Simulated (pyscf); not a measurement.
Single points on ωB97X-D3(BJ)/def2-SVP structures (PySCF, gas phase). Correlated levels are frozen-core, on RHF or UHF. ΔMP2 is the change of the MP2 total energy from the triple- to the quadruple-zeta basis.

Task: PBE/def2-TZVP puts the barrier of methane (CH₄) + H₃C–S• → H₃C–S–CH₃ + H atom (H•) (substitution at C; doublet surface; C–H broken, C–S formed) at 46.1 kcal/mol and the reaction energy at +32.5 kcal/mol, from the separated reactants. What do r²SCAN/def2-TZVP, B3LYP-D3(BJ)/def2-TZVP, CCSD(T)/def2-TZVPP + ΔMP2(QZVPP) give on the same structures?

Result: r²SCAN: ΔE‡ = 48.3 kcal/mol, ΔE = +35.1 kcal/mol; B3LYP-D3(BJ): ΔE‡ = 52.1 kcal/mol, ΔE = +37.1 kcal/mol; CCSD(T): ΔE‡ = 54.5 kcal/mol, ΔE = +34.5 kcal/mol. PBE's barrier lies under all of them, by 2.1 to 8.4 kcal/mol. Its reaction energy lies under all of them, by 2.1 to 4.6 kcal/mol. This is the saddle that the search found; another between the same sides may lie lower. The angle at the attacked C is 180°. The CCSD(T) − MP2 part came from the unnamed code, without density fitting, on the same reference. A UHF reference is spin-contaminated (<S²> up to 0.86), which harms MP2 most.
